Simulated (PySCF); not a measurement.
**One molecule, many functionals**

Species: C₄H₆F₂.
Z-matrix (Å and degrees, PBE0-D3(BJ)/def2-SVP geometry), rows numbered from 1:
```
C 
C   1  1.4917
C   2  1.3361  1  127.14
C   3  1.4980  2  125.13  1     1.00
F   4  1.3587  3  111.63  2   -53.52
F   4  1.3517  3  109.58  2  -172.68
H   1  1.0972  2  113.08  3    -1.43
H   1  1.1026  2  110.20  3   118.89
H   1  1.1024  2  110.49  3  -123.87
H   2  1.0965  1  115.86  3  -179.69
H   3  1.0938  2  120.34  1   179.55
H   4  1.1063  3  113.06  2    67.24
```

Linear-response calculations in the def2-SVPD basis (PySCF; singlets by full response, triplets Tamm–Dancoff, core orbitals frozen in the response; HF means time-dependent Hartree–Fock). 'Strongest' is the level of largest summed f among the singlets computed (10 roots, of which the last may lack a degenerate partner); it can jump between rows when another state enters that window. S1 is the lowest singlet of each run and needn't be the same state throughout; f(S1) is that of one state. The structure is a single PBE0-D3(BJ)/def2-SVP conformer in the gas phase; no vibrational or solvent corrections.

```
functional                               kind  S1 (eV)  f(S1)  strongest (eV)  T1 (eV)  HOMO (eV)  gap (eV)  ionisation energy, ΔSCF (eV)
       LDA                                LDA     6.36  0.038            6.68     4.51      -6.86      5.19                         10.18
       PBE                                GGA     6.45  0.053            6.98     4.28      -6.70      5.26                          9.96
     B3LYP  global hybrid, 20% exact exchange     6.86  0.229            6.86     4.25      -7.64      6.96                         10.10
      PBE0  global hybrid, 25% exact exchange     7.01  0.293            7.01     4.16      -7.85      7.42                         10.05
 BHandHLYP  global hybrid, 50% exact exchange     7.17  0.376            7.17     4.09      -8.86      9.49                          9.95
   wB97X-D             range-separated hybrid     7.15  0.383            7.15     4.32      -9.71     11.11                         10.08
   LC-wPBE             range-separated hybrid     7.31  0.416            7.31     4.06     -10.59     12.45                         10.18
        HF                       Hartree–Fock     7.35  0.490            7.35     3.59     -10.35     13.00                   not settled
```

Task: What does CAM-B3LYP (range-separated hybrid) give?

Result: S1 (eV) 7.09, f(S1) 0.344, strongest (eV) 7.09, T1 (eV) 4.20, HOMO (eV) -9.20, gap (eV) 9.87, ionisation energy, ΔSCF (eV) 10.15. S1 runs from 6.36 eV (LDA) to 7.35 eV (HF), a spread of 1.00 eV, while the orbital gap spreads over 7.8 eV. Along PBE (0%), B3LYP (20%), PBE0 (25%), BHandHLYP (50%), HF (100%) S1 rises with the share of exact exchange. −ε(HOMO) comes closest to its own ΔSCF ionisation energy with wB97X-D (-0.37 eV) and misses most with LDA (-3.31 eV). 'Not settled' means that the ion's SCF failed to converge or may have ended in another state than the lowest.

Time and hardware: 9 timed runs behind this (inputs of 12 atoms) took 10 s to 2.4 min of wall time each (median 76 s), on one thread of Arm Neoverse N1 or Arm Neoverse V1. Of these: TDDFT HF/def2-SVPD, 10 s; TDDFT BHandHLYP/def2-SVPD, 66 s; TDDFT B3LYP/def2-SVPD, 67 s; TDDFT CAM-B3LYP/def2-SVPD, 82 s; TDDFT LC-wPBE/def2-SVPD, 89 s; TDDFT PBE/def2-SVPD, 2.4 min. This isn't a like-for-like benchmark. The hosts were shared with other jobs.
